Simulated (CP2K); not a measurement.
# C2H2ClN (chloroacetonitrile): AM1

What is the vertical electron affinity of C2H2ClN (chloroacetonitrile) at AM1? 

The calculation is run with CP2K 2026.2.

2 further runs of the same task are left out: 2 set aside as unsound or not needed.

### 1 The system as given

C2H2ClN: 6 atoms, total charge 0, spin state singlet. SMILES: `N#CCCl`. The shape is that of a GFN2-xTB optimisation.

Bond lengths: N1–C2 1.142 Å, C2–C3 1.438 Å, C3–Cl4 1.801 Å, C3–H5 1.091 Å, C3–H6 1.091 Å. Angles: N1–C2–C3 179.4°, C2–C3–Cl4 109.3°, C2–C3–H5 110.5°, C2–C3–H6 110.5°, Cl4–C3–H5 107.9°, Cl4–C3–H6 107.9°, H5–C3–H6 110.7°.

### 2 Energy and gradient at AM1

File molecule.xyz:

```xyz
6

N      0.514600    -1.896320     0.846110
C      0.295960    -0.856390     0.427800
C      0.009550     0.446810    -0.107220
Cl    -1.471970     0.358980    -1.127220
H      0.831460     0.789160    -0.738390
H     -0.179600     1.157760     0.698920
```

File gas.inp:

```
&GLOBAL
    PROJECT_NAME gas
    RUN_TYPE ENERGY_FORCE
    PRINT_LEVEL MEDIUM
&END GLOBAL

&FORCE_EVAL
    METHOD Quickstep
    &DFT
        CHARGE 0
        MULTIPLICITY 1
        &QS
            METHOD AM1
            EPS_DEFAULT 1.0E-10
            &SE
                &COULOMB
                    CUTOFF [angstrom] 50
                    RC_RANGE [angstrom] 0
                &END COULOMB
                &EXCHANGE
                    CUTOFF [angstrom] 50
                    RC_RANGE [angstrom] 0
                &END EXCHANGE
            &END SE
        &END QS
        &POISSON
            PERIODIC NONE
            POISSON_SOLVER ANALYTIC
        &END POISSON
        &SCF
            SCF_GUESS ATOMIC
            EPS_SCF 1.0E-06
            MAX_SCF 30
            &OT ON
                MINIMIZER DIIS
                PRECONDITIONER FULL_ALL
            &END OT
            &OUTER_SCF
                EPS_SCF 1.0E-06
                MAX_SCF 5
            &END OUTER_SCF
        &END SCF
        &PRINT
            &MOMENTS
                PERIODIC F
                REFERENCE COM
                MAX_MOMENT 1
            &END MOMENTS
            &MO_CUBES
                NLUMO 3
                NHOMO -1
                WRITE_CUBE F
            &END MO_CUBES
            &HIRSHFELD OFF
            &END HIRSHFELD
        &END PRINT
    &END DFT
    &SUBSYS
        &CELL
            ABC [angstrom] 12.3 13.1 12
            PERIODIC NONE
        &END CELL
        &TOPOLOGY
            COORD_FILE_NAME molecule.xyz
            COORD_FILE_FORMAT XYZ
            &CENTER_COORDINATES
            &END CENTER_COORDINATES
        &END TOPOLOGY
    &END SUBSYS
    &PRINT
        &FORCES ON
        &END FORCES
    &END PRINT
&END FORCE_EVAL
```

Command:

```sh
$ OMP_NUM_THREADS=1 cp2k.psmp gas.inp > gas.out
```

The log of the run:

```text
CP2K| version string:                                       CP2K version 2026.2
[...]
 GLOBAL| Method name                                                        CP2K
[...]
 GLOBAL| Run type                                                   ENERGY_FORCE
[...]
                             - Atoms:                                          6
[...]
                             - Spherical basis functions:                     18
[...]
 Number of electrons:                                                         22
[...]
     1 OT DIIS     0.15E+00    0.0     0.56603034       -26.5739602574 -2.66E+01
[...]
    10 OT DIIS     0.15E+00    0.0     0.00000063       -31.7442619203 -3.30E-10
  *** SCF run converged in    10 steps ***
  Core-core repulsion energy [eV]:                           1158.85721726511747
  Core Hamiltonian energy [eV]:                             -1381.07744634836581
  Two-electron integral energy [eV]:                        -1283.17013454351559
  Electronic energy [eV]:                                   -2022.66251362012349
  Total energy [eV]:                                         -863.80529635500613
  Atomic reference energy [eV]:                               864.52757980593378
  Heat of formation [kcal/mol]:                                16.65625338797852
[...]
 SE_DIPOLE| Moment [Debye]         -0.67754995      -2.35704288       0.12560191
 SE_DIPOLE| Derivative [a.u.]       0.00000000       0.00000000       0.00000000
 *** WARNING in qs_scf_post_se.F:140 :: Printing of MO cube files not ***
 *** implemented for Semi-Empirical method.                           ***
 ENERGY| Total FORCE_EVAL ( QS ) energy [hartree]            -31.744261920262566
 FORCES| Atomic forces [hartree/bohr]
 FORCES|   Atom     x               y               z               |f|
 FORCES|      1  1.23013801E-02 -5.53574198E-02  2.28124645E-02   6.11242703E-02
 FORCES|      2 -1.18070090E-02  4.73937898E-02 -2.04576731E-02   5.29536888E-02
 FORCES|      3 -2.37668147E-02 -1.46964144E-02 -1.29398492E-02   3.07942490E-02
 FORCES|      4  1.73038988E-02  2.56942780E-03  1.15353737E-02   2.09545155E-02
 FORCES|      5  1.20040853E-02  6.77754027E-03 -1.32872816E-02   1.91464087E-02
 FORCES|      6 -6.03554059E-03  1.33130764E-02  1.23369657E-02   1.91276364E-02
 FORCES| Sum    -3.74700271E-16  2.77555756E-16  2.22044605E-16
 FORCES| Total atomic force                                       5.16470035E-16
[...]
```

Wall time 0.44 s (1 thread of Arm Neoverse V2, shared host).

### 3 The doublet anion

molecule.xyz is that of step 2.

File gas.inp:

```
&GLOBAL
  PROJECT gas
  RUN_TYPE ENERGY_FORCE
  PRINT_LEVEL MEDIUM
&END GLOBAL

&FORCE_EVAL
  METHOD QS
  &DFT
    CHARGE -1
    MULTIPLICITY 2
    UNRESTRICTED_KOHN_SHAM T
    &QS
      METHOD AM1
      EPS_DEFAULT 1.0E-10
      &SE
        &COULOMB
          CUTOFF [angstrom] 50
          RC_RANGE [angstrom] 0
        &END COULOMB
        &EXCHANGE
          CUTOFF [angstrom] 50
          RC_RANGE [angstrom] 0
        &END EXCHANGE
      &END SE
    &END QS
    &POISSON
      PERIODIC NONE
      POISSON_SOLVER ANALYTIC
    &END POISSON
    &SCF
      SCF_GUESS ATOMIC
      EPS_SCF 1.0E-06
      MAX_SCF 100
      ADDED_MOS 4
      &DIAGONALIZATION
        ALGORITHM STANDARD
      &END DIAGONALIZATION
      &MIXING
        METHOD DIRECT_P_MIXING
        ALPHA 0.4
      &END MIXING
    &END SCF
    &PRINT
      &MOMENTS
        PERIODIC F
        REFERENCE COM
        MAX_MOMENT 1
      &END MOMENTS
      &MO ON
        ENERGIES T
        OCCUPATION_NUMBERS T
        NDIGITS 6
        &EACH
          QS_SCF 0
        &END EACH
        ADD_LAST NUMERIC
      &END MO
      &HIRSHFELD OFF
      &END HIRSHFELD
    &END PRINT
  &END DFT
  &SUBSYS
    ! vacuum box
    &CELL
      ABC [angstrom] 12.3 13.1 12
      PERIODIC NONE
    &END CELL
    &TOPOLOGY
      COORD_FILE_NAME molecule.xyz
      COORD_FILE_FORMAT XYZ
      &CENTER_COORDINATES
      &END CENTER_COORDINATES
    &END TOPOLOGY
  &END SUBSYS
  &PRINT
    &FORCES ON
    &END FORCES
  &END PRINT
&END FORCE_EVAL
```

Command:

```sh
$ OMP_NUM_THREADS=1 cp2k.psmp -i gas.inp -o gas.out
```

The log of the run:

```text
CP2K| version string:                                       CP2K version 2026.2
[...]
 GLOBAL| Method name                                                        CP2K
[...]
 GLOBAL| Run type                                                   ENERGY_FORCE
[...]
                             - Atoms:                                          6
[...]
                             - Spherical basis functions:                     18
[...]
 Number of electrons:                                                         12
[...]
     1 P_Mix/Diag. 0.40E+00    0.0     0.41567355       -26.9287037853 -2.69E+01
[...]
    22 DIIS/Diag.  0.28E-06    0.0     0.00000072       -31.7508924857 -1.09E-11
  *** SCF run converged in    22 steps ***
  Core-core repulsion energy [eV]:                           1158.85721726511747
  Core Hamiltonian energy [eV]:                             -1432.87433826292909
  Two-electron integral energy [eV]:                        -1179.93720443618759
  Electronic energy [eV]:                                   -2022.84294048102288
  Total energy [eV]:                                         -863.98572321590552
  Atomic reference energy [eV]:                               864.52757980593378
  Heat of formation [kcal/mol]:                                12.49551080239299
[...]
 SE_DIPOLE| Moment [Debye]         -0.76523252      -1.46726441      -0.16417064
 SE_DIPOLE| Derivative [a.u.]       0.00000000       0.00000000       0.00000000
 ENERGY| Total FORCE_EVAL ( QS ) energy [hartree]            -31.750892485672800
 FORCES| Atomic forces [hartree/bohr]
 FORCES|   Atom     x               y               z               |f|
 FORCES|      1  1.39058942E-02 -8.10105488E-02  3.04628340E-02   8.76588111E-02
 FORCES|      2 -8.75209092E-03  8.97811202E-02 -2.91116651E-02   9.47878563E-02
 FORCES|      3  4.06482563E-02 -2.66978574E-02  3.54636422E-02   6.01890874E-02
 FORCES|      4 -4.95515819E-02  2.97158391E-03 -3.56171293E-02   6.10963950E-02
 FORCES|      5  8.87066286E-03  4.94708191E-03 -1.05351173E-02   1.46338981E-02
 FORCES|      6 -5.12114049E-03  1.00086201E-02  9.33743552E-03   1.46145906E-02
 FORCES| Sum    -2.15105711E-16 -9.43689571E-16 -2.22044605E-16
 FORCES| Total atomic force                                       9.93037905E-16
[...]
```

It took 0.24 s on 1 thread of Arm Neoverse V2, shared host.

### 4 Outcome

Level: AM1.

| quantity | value |
| --- | --- |
| singlet C2H2ClN: total energy | -31.74426 Eh |
| singlet C2H2ClN: dipole moment | 2.46 D |
| singlet C2H2ClN: heat of formation at this unrelaxed shape | 16.7 kcal/mol |
| singlet C2H2ClN: largest force on an atom | 3.143 eV/Å |
| doublet anion: total energy | -31.75089 Eh |
| doublet anion: HOMO energy (highest over α and β) | -0.55 eV |
| doublet anion: LUMO energy (lowest over α and β) | 7.25 eV |
| doublet anion: heat of formation at this unrelaxed shape | 12.5 kcal/mol |
| doublet anion: largest force on an atom | 4.874 eV/Å |
| vertical electron affinity (to the doublet anion) | 0.180 eV |

In words: At fixed nuclei the extra electron is bound by 0.18 eV (4.2 kcal/mol). The largest force (singlet C2H2ClN) is 3.14 eV/Å: the shape isn't a stationary point for this species at this level. A minimal valence basis can't be trusted even for the sign of an electron affinity.
